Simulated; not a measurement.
**Cubic perovskite KTaO3: cohesive energy by level of theory**

No measured value is used here.

```json
[
 {"level (code)": "LDA", "value (eV/atom)": "7.43", "cell (Å³/atom)": "12.35"},
 {"level (code)": "PBE", "value (eV/atom)": "6.33", "cell (Å³/atom)": "13.04"},
 {"level (code)": "r²SCAN", "value (eV/atom)": "6.39", "cell (Å³/atom)": "12.71"},
 {"level (code)": "Hartree–Fock", "value (eV/atom)": "4.11", "cell (Å³/atom)": "12.72"}
]
```

Density-functional levels without +SOC have no spin–orbit coupling, which shifts binding energies of heavy elements. LDA, PBE, r²SCAN, Hartree–Fock: the relaxation could not lower the start's symmetry, so the cell can be a saddle point above a distorted one. Hartree–Fock: the free atom's electronic state is in doubt. Each level is taken at its own relaxed cell. Cutoffs and k meshes differ between the levels. The program's density-functional and Hartree–Fock values are scalar-relativistic unless marked +SOC, with PAW data made under PBE.

The program is an electronic-structure code.
